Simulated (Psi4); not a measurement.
# OCS (SMILES O=C=S) at CCSD(T)/def2-TZVP

What is the vertical ionisation energy of OCS at CCSD(T)/def2-TZVP? 

Program for the calculation: Psi4 1.11.

**1. The structure to begin with**

OCS has 3 atoms, charge 0, and is taken as a singlet. SMILES: `O=C=S`. The shape is that of a PBE0-D4/def2-TZVP optimisation.

Bond lengths: O1–C2 1.152 Å, C2–S3 1.558 Å. Angles: O1–C2–S3 180.0°.

**2. A single-point energy at CCSD(T)/def2-TZVP**

Input file job.dat:

```
memory 2200 MB

molecule geom {
  0 1
  O      1.74230859     1.29334746     1.10010406
  C      0.18281211     0.13568234     0.11542447
  S     -1.92510180    -1.42902979    -1.21552854
  units au
  symmetry c1
  no_reorient
  no_com
}

set reference rhf
set puream true
set e_convergence 1e-09
set d_convergence 1e-08
set scf_type pk
set num_frozen_docc 7

result, w = energy('ccsd(t)/def2-TZVP', return_wfn=True)
```

Launch:

```console
psi4 -n 1 job.dat job.out
```

job.out:

```text
[...]
  Running in c1 symmetry.
[...]
  Nuclear repulsion =   79.654995880865272
[...]
  Multiplicity = 1
[...]
  Nalpha       = 15
  Nbeta        = 15
[...]
    Number of basis functions: 99
[...]
   @RHF iter   1:  -510.27832269441984   -5.89820e-01   4.14174e-03 ADIIS/DIIS
[...]
   @RHF iter  11:  -510.34022027275188   -9.83391e-12   5.97027e-09 DIIS
[...]
    Orbital Energies [Eh]
    ---------------------
    Doubly Occupied:
       1A    -91.986867     2A    -20.655641     3A    -11.433150
       4A     -8.993373     5A     -6.675256     6A     -6.672559
       7A     -6.672559     8A     -1.508711     9A     -1.091073
      10A     -0.778865    11A     -0.661656    12A     -0.661656
      13A     -0.636829    14A     -0.420120    15A     -0.420120
[...]
  @RHF Final Energy:  -510.34022027275188
   => Energetics <=
    Nuclear Repulsion Energy =             79.6549958808652718
    One-Electron Energy =                -861.4535677974220107
    Two-Electron Energy =                 271.4583516438048605
    Total Energy =                       -510.3402202727518784
[...]
 Multipole Moments:
 ------------------------------------------------------------------------------------
     Multipole            Electronic (a.u.)      Nuclear  (a.u.)        Total (a.u.)
 ------------------------------------------------------------------------------------
 L = 1.  Multiply by 2.5417464519 to convert [e a0] to [Debye]
 Dipole X            :         15.5617810          -15.7662874           -0.2045064
 Dipole Y            :         11.5517870          -11.7036029           -0.1518159
 Dipole Z            :          9.8259501           -9.9550773           -0.1291273
 Magnitude           :                                                    0.2855605
[...]
      * MP2 total energy                      = -510.880965740530883
[...]
      * CCSD total energy                     = -510.885080614582250
[...]
      * CCSD(T) total energy                  = -510.915918747267654
[...]
```

It took 42 s on 1 thread of AMD EPYC 7R43 (Zen 3), shared host; peak memory 0.94 GiB.

**3. The doublet cation at the same level**

Input file job.dat:

```
memory 2200 mb

molecule {
  1 2
  O      0.921990     0.684410     0.582150
  C      0.096740     0.071800     0.061080
  S     -1.018720    -0.756210    -0.643230
  units angstrom
  symmetry c1
  no_reorient
  no_com
}

set {
  basis           def2-TZVP
  reference       uhf
  puream          true
  e_convergence   1e-09
  d_convergence   1e-08
  scf_type        pk
  num_frozen_docc 7
  maxiter         100
}

result, w = energy("ccsd(t)", return_wfn=True)
```

Launch:

```console
psi4 job.dat job.out -n 1
```

job.out:

```text
[...]
  Running in c1 symmetry.
[...]
  Nuclear repulsion =   79.654995893813862
[...]
  Multiplicity = 2
[...]
  Nalpha       = 15
  Nbeta        = 14
[...]
    Number of basis functions: 99
[...]
   @UHF iter   1:  -509.85881403477117   -1.70312e-01   4.36794e-03 DIIS/ADIIS
[...]
   @UHF iter  20:  -509.96880461901696   -1.40972e-11   6.61398e-09 DIIS
[...]
   @S^2 Observed:                8.956136694E-01
[...]
    Orbital Energies [Eh]
    ---------------------
    Alpha Occupied:
       1A    -92.343190     2A    -20.991957     3A    -11.700914
       4A     -9.345237     5A     -7.038709     6A     -7.023353
       7A     -7.020501     8A     -1.827733     9A     -1.426751
      10A     -1.081576    11A     -0.992070    12A     -0.960901
      13A     -0.948906    14A     -0.796279    15A     -0.737250
    Alpha Virtual:
      16A     -0.164808    17A     -0.153584    18A     -0.079131
      19A     -0.037400    20A      0.042477    21A      0.089844
      22A      0.099224    23A      0.181654    24A      0.183016
      25A      0.185156    26A      0.197027    27A      0.200449
[...]
  @UHF Final Energy:  -509.96880461901696
   => Energetics <=
    Nuclear Repulsion Energy =             79.6549958938138616
    One-Electron Energy =                -851.9936101019284251
    Two-Electron Energy =                 262.3698095890975992
    Total Energy =                       -509.9688046190169644
  UHF NO Occupations:
  HONO-2 :   13  A 1.9949182
  HONO-1 :   14  A 1.9345900
[...]
 Multipole Moments:
 ------------------------------------------------------------------------------------
     Multipole            Electronic (a.u.)      Nuclear  (a.u.)        Total (a.u.)
 ------------------------------------------------------------------------------------
 L = 1.  Multiply by 2.5417464519 to convert [e a0] to [Debye]
 Dipole X            :         14.7802703          -15.7662874           -0.9860172
 Dipole Y            :         10.9716573          -11.7036030           -0.7319457
 Dipole Z            :          9.3324939           -9.9550772           -0.6225834
 Magnitude           :                                                    1.3768022
[...]
      * MP2 total energy                      = -510.451631876584599
[...]
      * CCSD total energy                     = -510.478641931976085
[...]
      * CCSD(T) total energy                     = -510.505638294965706
[...]
```

Run time: 2.2 min. Hardware: 1 thread of AMD EPYC 7R43 (Zen 3), shared host; peak memory 1 GiB.

**4. Outcome**

At CCSD(T)/def2-TZVP, 7 core orbitals frozen:

| quantity | value |
| --- | --- |
| singlet OCS: total energy | -510.91592 Eh |
| singlet OCS: HOMO energy (Hartree–Fock orbitals) | -11.43 eV |
| singlet OCS: LUMO energy (Hartree–Fock orbitals) | 3.11 eV |
| singlet OCS: HOMO–LUMO gap (Hartree–Fock orbitals) | 14.54 eV |
| singlet OCS: correlation energy (7 core orbitals frozen) | -575.7 mEh |
| singlet OCS: (T) correction | -30.84 mEh |
| singlet OCS: T1 diagnostic | 0.019 |
| doublet cation: total energy | -510.50564 Eh |
| doublet cation: HOMO energy (Hartree–Fock orbitals) (highest over α and β) | -19.29 eV |
| doublet cation: LUMO energy (Hartree–Fock orbitals) (lowest over α and β) | -8.83 eV |
| doublet cation: correlation energy (7 core orbitals frozen) | -536.8 mEh |
| doublet cation: (T) correction | -27.00 mEh |
| doublet cation: ⟨S²⟩ of the reference determinant | 0.896 |
| doublet cation: T1 diagnostic | 0.051 |
| vertical ionisation energy (to the doublet cation) | 11.164 eV |

What this shows: The vertical ionisation energy comes to 11.16 eV (1077 kJ/mol). The triples (singlet OCS) make up 5.4 % of the correlation energy. ⟨S²⟩ (doublet cation) is 0.90 where a pure doublet has 0.75: the reference is spin-contaminated. The T1 diagnostic (doublet cation) of 0.051 is above the customary mark for such species, so a single reference may not serve. The triples (doublet cation) make up 5.0 % of the correlation energy.
